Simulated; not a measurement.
Species: NH2, charge 0, doublet. NH2 (SMILES [NH2], doublet).
wB97X-D3(BJ)/def2-SVP geometry:
```
N
H 1 1.0351
H 1 1.0351 2 101.49
```
Charge 0, spin multiplicity 2.

Hartree-Fock and CCSD(T) correlation energies in hartree. Open shells are spin-unrestricted; no spin-orbit coupling. Cores are frozen in correlated methods. No relativity.

```tsv
basis	X	E(HF)	E(corr, CCSD(T))
cc-pVTZ	3	-55.58524	-0.20829
cc-pVQZ	4	-55.58986	-0.22079
cc-pV5Z	5	-55.59117	withheld
```

Task: Fit E(corr) = E∞ + A/X³ to X = 3 and 4, predict X = 5, and compare with the run.

Result: A = (-0.20829 - (-0.22079))/(1/27 - 1/64) = 0.5838; E∞ = -0.22079 - A/64 = -0.22991; at X = 5, E∞ + A/125 = -0.22524. The run gave -0.22496, 0.28 mEh above the prediction. The same form on X = 4 and 5 gives E∞ = -0.22934, 0.58 mEh above the first estimate.
